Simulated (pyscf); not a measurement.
**Atom transfer: H₂C=CH–F (SMILES C=CF) + H• (SMILES [H]) → •HC=CH₂ (SMILES [CH]=C) + HF (SMILES F)**

Gas phase, doublet surface, charge 0. Bonds broken: C2–F3. Bonds formed: F3–H7. PySCF, gas phase, ωB97X-D3(BJ)/def2-SVP geometries. MP2 and CC: frozen core, UHF for open shells. ΔMP2 is the change of the MP2 total energy from the triple- to the quadruple-zeta basis.

Transition state (Å):

```xyz
7

C     -1.7079    -0.2821     0.0825
C     -0.6975     0.5340    -0.1152
F      0.7461    -0.1188    -0.6743
H     -2.6726     0.0943     0.4464
H     -1.6156    -1.3566    -0.1097
H     -0.5597     1.6085     0.0039
H      1.7877    -0.5906    -1.0786
```

One imaginary mode, 1993i cm⁻¹; descent along it reached the two sides named.

```json
[
 {"bond": "C2–F3", "change": "breaks", "reactant side (Å)": "1.337", "saddle": "1.680", "product side": "4.2"},
 {"bond": "F3–H7", "change": "forms", "reactant side (Å)": "3.2", "saddle": "1.213", "product side": "0.925"}
]
```

Electronic energies relative to the separated reactants (kcal/mol):

```tsv
level	barrier	reaction energy	reverse barrier
ωB97X-D3(BJ)/def2-TZVP	40.7	-8.6	49.3
PBE/def2-TZVP	27.8	-7.6	35.5
r²SCAN/def2-TZVP	29.0	-11.8	40.7
B3LYP-D3(BJ)/def2-TZVP	30.7	-11.8	42.5
PBE0-D3(BJ)/def2-TZVP	35.2	-8.9	44.2
M06-2X/def2-TZVP	39.7	-9.7	49.4
ωB97M-D3(BJ)/def2-TZVP	38.0	-9.7	47.6
HF/def2-TZVP	56.8	-14.8	71.6
MP2/def2-QZVPP	51.0	-4.6	55.5
CCSD/def2-TZVPP	41.6	-15.0	56.6
CCSD(T)/def2-TZVPP	39.9	-13.4	53.3
CCSD(T)/def2-TZVPP + ΔMP2(QZVPP)	39.2	-13.7	52.9
```

With CCSD(T)/def2-TZVPP + ΔMP2(QZVPP) energies and thermal terms (ideal gas, 1 atm, RRHO with modes under 100 cm⁻¹ raised to 100, one conformer, R ln 2 for chiral ones without a mode under 150 cm⁻¹), in kcal/mol:

```tsv
T (K)	ΔH‡	ΔG‡	ΔH	ΔG
298	37.7	44.0	-12.2	-15.1
600	37.7	50.3	-12.4	-18.0
900	37.6	56.6	-13.0	-20.7
1200	37.4	63.0	-13.8	-23.1
```

This is the saddle that the search found; another between the same sides may lie lower. The angle at the transferred F is 180°. The CCSD(T) − MP2 part came from the unnamed code, without density fitting, on the same reference. A UHF reference is spin-contaminated (<S²> up to 1.00), which harms MP2 most.
